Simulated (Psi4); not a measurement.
**PBE0/6-311+G(d,p) (sweep point 7) run of MgH2 (SMILES [H][Mg][H])**

Aim: the energy change on altering one bond length of MgH2 at PBE0/6-311+G** (sweep point 7), from 2 runs. 

Program for the calculation: Psi4 1.11.

## Step 1: The structure to begin with

MgH2 has 3 atoms, charge 0, and is taken as a singlet. SMILES: `[H][Mg][H]`. Geometry: a GFN2-xTB relaxation, a rough one for these elements and not checked as a minimum.

Bond lengths: Mg1–H2 1.630 Å, Mg1–H3 1.633 Å. Angles: H2–Mg1–H3 179.9°.

## Step 2: The energy at PBE0/6-311+G(d,p) (sweep point 7)

File h2mg.dat:

```
memory 1600 MB

molecule molecule1 {
  0 1
  Mg     0.000850     0.000480     0.000960
  H     -0.017730    -0.021700     1.630720
  H      0.016880     0.021220    -1.631680
  symmetry c1
}

set reference rks
set puream true
set scf_type pk
set dft_radial_points 99
set dft_spherical_points 590

e = energy('pbe0/6-311+G**')
print_variables()
```

Command:

```
$ psi4 h2mg.dat h2mg.out -n 1
```

h2mg.out, cut to the lines that bear on the results:

```text
[...]
  Running in c1 symmetry.
[...]
  Nuclear repulsion =    7.946907075330554
[...]
  Multiplicity = 1
[...]
  Nalpha       = 7
  Nbeta        = 7
[...]
    Number of basis functions: 42
[...]
   @RKS iter   1:  -201.07051912171832   -3.61991e-01   9.21901e-03 ADIIS/DIIS
[...]
   @RKS iter   6:  -201.12079686441632   -6.21853e-09   1.70559e-07 DIIS
[...]
    Orbital Energies [Eh]
    ---------------------
    Doubly Occupied:
       1A    -46.902424     2A     -3.138236     3A     -1.864665
       4A     -1.864665     5A     -1.856721     6A     -0.317018
       7A     -0.266317
[...]
  @RKS Final Energy:  -201.12079686441632
   => Energetics <=
    Nuclear Repulsion Energy =              7.9469070753305537
    One-Electron Energy =                -296.5313599945400256
    Two-Electron Energy =                 100.4023207978264338
    DFT Exchange-Correlation Energy =     -12.9386647430332804
    Empirical Dispersion Energy =           0.0000000000000000
    VV10 Nonlocal Energy =                  0.0000000000000000
    Total Energy =                       -201.1207968644163202
[...]
 Multipole Moments:
 ------------------------------------------------------------------------------------
     Multipole            Electronic (a.u.)      Nuclear  (a.u.)        Total (a.u.)
 ------------------------------------------------------------------------------------
 L = 1.  Multiply by 2.5417464519 to convert [e a0] to [Debye]
 Dipole X            :         -0.0052220            0.0025309           -0.0026911
 Dipole Y            :          0.0048529           -0.0024891            0.0023638
 Dipole Z            :          0.0000000           -0.0000000            0.0000000
 Magnitude           :                                                    0.0035818
[...]
```

Run time: 2.4 s. Hardware: 1 thread of AMD EPYC 9R45 (Zen 5), shared host; peak memory 0.4 GiB.

## Step 3: The distorted shape

File job.in:

```
memory 1.6 GB

molecule m {
  Mg     0.015714     0.018224    -1.302818
  H     -0.017730    -0.021700     1.630720
  H      0.031744     0.038964    -2.935458
  symmetry c1
}

set basis 6-311+G**
set puream true
set scf_type pk
set dft_radial_points 99
set dft_spherical_points 590

energy('pbe0')
```

Command:

```
$ psi4 -i job.in -o job.out -n 1
```

job.out, cut to the lines that bear on the results:

```text
[...]
  Running in c1 symmetry.
[...]
  Nuclear repulsion =    6.169179763085853
[...]
  Multiplicity = 1
[...]
  Nalpha       = 7
  Nbeta        = 7
[...]
    Number of basis functions: 42
[...]
   @RKS iter   1:  -200.98959814363383   -3.43152e-01   8.73516e-03 ADIIS/DIIS
[...]
   @RKS iter   8:  -201.04321052077862   -2.73155e-09   4.56995e-08 DIIS
[...]
    Orbital Energies [Eh]
    ---------------------
    Doubly Occupied:
       1A    -46.976865     2A     -3.205164     3A     -1.930907
       4A     -1.930907     5A     -1.924439     6A     -0.330622
       7A     -0.219522
[...]
  @RKS Final Energy:  -201.04321052077862
   => Energetics <=
    Nuclear Repulsion Energy =              6.1691797630858529
    One-Electron Energy =                -292.2703117711365053
    Two-Electron Energy =                  97.9013692990011037
    DFT Exchange-Correlation Energy =     -12.8434478117291047
    Empirical Dispersion Energy =           0.0000000000000000
    VV10 Nonlocal Energy =                  0.0000000000000000
    Total Energy =                       -201.0432105207786435
[...]
 Multipole Moments:
 ------------------------------------------------------------------------------------
     Multipole            Electronic (a.u.)      Nuclear  (a.u.)        Total (a.u.)
 ------------------------------------------------------------------------------------
 L = 1.  Multiply by 2.5417464519 to convert [e a0] to [Debye]
 Dipole X            :         -0.0428359            0.0212998           -0.0215361
 Dipole Y            :         -2.2924594            1.1243174           -1.1681419
 Dipole Z            :         -0.0000000            0.0000000           -0.0000000
 Magnitude           :                                                    1.1683404
[...]
```

Wall time 2.6 s (1 thread of AMD EPYC 9R45 (Zen 5), shared host); peak memory 0.38 GiB.

## Step 4: Outcome

At PBE0/6-311+G** (sweep point 7):

| quantity | value |
| --- | --- |
| first shape: total energy | -201.12080 Eh |
| first shape: dipole moment | 0.01 D |
| first shape: HOMO energy | -7.25 eV |
| first shape: LUMO energy | -0.62 eV |
| first shape: HOMO–LUMO gap | 6.62 eV |
| distorted shape: total energy | -201.04321 Eh |
| distorted shape: dipole moment | 2.97 D |
| distorted shape: HOMO energy | -5.97 eV |
| distorted shape: LUMO energy | -2.16 eV |
| distorted shape: HOMO–LUMO gap | 3.82 eV |
| energy change with the Mg1–H2 bond stretched from 1.630 to 2.934 Å | 2.111 eV |

In words: One bond (distorted shape) is far stretched, which a spin-restricted single reference describes badly; a broken-symmetry solution may lie lower. With the Mg1–H2 bond stretched from 1.630 to 2.934 Å the energy rises by 2.11 eV (204 kJ/mol). The first shape isn't relaxed at this level, so the change isn't measured from a minimum. A restricted reference can't describe the breaking bond well at this length.
